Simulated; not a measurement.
Program: an electronic-structure code.

input.yaml

```yaml
crystal:
  periodic: [false, false, false]
  atoms:
    - { symbol: B, position_ang: [-0.018015, 0.0177, -0.013687] }
    - { symbol: H, position_ang: [0.004966, 0.241931, 1.166508] }
    - { symbol: H, position_ang: [1.010576, -0.30097, -0.546615] }
    - { symbol: C, position_ang: [-1.354627, 0.056198, -0.806109] }
    - { symbol: H, position_ang: [-1.760698, -0.963469, -0.684523] }
    - { symbol: H, position_ang: [-2.108724, 0.731691, -0.394912] }
    - { symbol: H, position_ang: [-1.248079, 0.216917, -1.881362] }
basis:
  gaussian: { orbitals: def2-SVP }
hamiltonian:
  xc: { name: BHLYP }
  dispersion: d4
md:
  timestep: 0.25
  n_steps: 25
  ensemble: nve
  temperature: 300.0
  initial_velocities: maxwell_boltzmann
  seed: 470001
  masses: [{ species: B, mass: 0.0 }]
```

Command:

```bash
$ dft run input.yaml --threads 1 --pin off --max-ram 2048MiB --backend cpu --events-out ev --progress --plain --runs-dir out
```

**Question.** What does the program answer?

**Answer.** The input was rejected before any iteration.

```
Error: invalid value for `md.masses[].mass`: must be finite and > 0; got 0 u
```

Timing: the BHLYP-D4/def2-SVP dynamics run behind this (7 atoms in its input) lasted 0.03 s of wall time on one thread of Arm Neoverse V2. The host was shared with other jobs. The program was a development build.
